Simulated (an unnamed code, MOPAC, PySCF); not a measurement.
Dimer: HF (SMILES F) (first 2 atoms) with HF (SMILES F); geometry from B3LYP-D3(BJ)/def2-TZVP, rigid monomers moved along the line of their centres of mass till F1···H4 is 2.52 Å.
(charge 0, multiplicity 1):
```xyz
4

F     -0.00194    -0.04565     0.24124
H     -0.53058    -0.70195    -0.14685
F     -0.17069    -0.40232     3.65565
H     -0.02553    -0.18052     2.76229
```

Interaction energies are E(AB) − E(A) − E(B) at the monomers' geometry in the complex; basis-set methods are counterpoise corrected. Rows marked so take none.

Rows in STO-3G carry no dispersion term and start afresh at each structure. The state reached by AM1 isn't checked.

Codes used: unnamed code (Gaussian orbitals); MOPAC for AM1 (differences of heats of formation); PySCF for STO-3G rows. Values without a source in brackets are computed.

**Question.** One of these levels gives -85.7 meV for the interaction energy. Name it.
A) HF/STO-3G (no counterpoise)
B) AM1
C) HF/aug-cc-pVTZ

**Answer.** B, AM1. The others give -56.0 (HF/STO-3G (no counterpoise)), -111.2 (HF/aug-cc-pVTZ)

The unnamed code is a first-principles code.
